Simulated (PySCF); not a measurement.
These are PBE-D3(BJ)/def2-TZVP // B3LYP-D3(BJ)/def2-TZVP in PySCF 2.14.0 values and carry that method's errors. Gas-phase values, no solvent. 

Reference species (SMILES): `CC#N` (neutral, multiplicity 1).

LUMO: -0.19 eV
HOMO: -8.11 eV
dipole moment: 3.94 D

After one change: the LUMO falls by 3.38 eV; the HOMO rises by 1.04 eV; the dipole moment drops by 0.52 D.

Task: What was changed between the two runs? The new species is one of these.
A. `CNC#N`
B. `CC(=O)C#N`
C. `CN(C)C#N`
D. `[C-]#[N+]C#N`

Result: B, `CC(=O)C#N`
